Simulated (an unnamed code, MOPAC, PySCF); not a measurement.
Complex: C2H2 (SMILES C#C) (first 4 atoms) with C2H2 (SMILES C#C); geometry from B3LYP-D3(BJ)/def2-TZVP, rigid monomers moved along the line of their centres of mass till C2···H7 is 3.81 Å.
(charge 0, multiplicity 1):
```xyz
8

C      0.73750    -0.13074    -0.66725
C     -0.43466     0.09780    -0.75003
H      1.77856    -0.33369    -0.59543
H     -1.47549     0.30065    -0.82533
C     -0.18597     0.01911     4.10312
C     -0.27095     0.02766     5.29757
H     -0.11060     0.01139     3.04060
H     -0.34629     0.03493     6.35744
```

Counterpoise-corrected where a basis set is named; no monomer relaxation. Rows marked so take none.

Frozen-core correlation. CBS(a, b) extrapolates the correlation energy as X⁻³ and adds the Hartree–Fock energy of set b. Rows in 3-21G, 6-311+G**, 6-31G* carry no dispersion term and start afresh at each structure (6-31G* with six Cartesian d functions). The state reached by AM1, PM7 isn't checked; PM7 holds dispersion and hydrogen-bond terms.

Codes used: the unnamed code with Gaussian orbitals; MOPAC for AM1, PM7 (differences of heats of formation); PySCF for 3-21G rows, 6-311+G** rows, 6-31G* rows, the dispersion terms. Each number belongs to the level named beside it.

Other levels give for the interaction energy: PBE/def2-TZVPPD -2.4; B3LYP/def2-TZVPPD -1.6; B3LYP-D3(BJ)/def2-TZVPPD -2.8; wB97M-V/def2-TZVPPD -2.8; MP2/CBS(aug-cc-pVDZ, aug-cc-pVTZ) + ΔCCSD(T)/aug-cc-pVDZ -2.7 kJ/mol.

Common cheap choices:

```tsv
level	interaction energy (kJ/mol)	less -2.7 (MP2/CBS(aug-cc-pVDZ, aug-cc-pVTZ) + ΔCCSD(T)/aug-cc-pVDZ)
AM1	-0.4	2.4
PM7	-1.5	1.2
HF/3-21G (no counterpoise)	-3.4	-0.6
HF/6-31G* (no counterpoise)	-3.3	-0.6
B3LYP/3-21G (no counterpoise)	-3.1	-0.4
B3LYP/6-31G*	-1.8	0.9
B3LYP/6-31G* (no counterpoise)	-3.1	-0.3
B3LYP/6-311+G** (no counterpoise)	-1.8	0.9
```
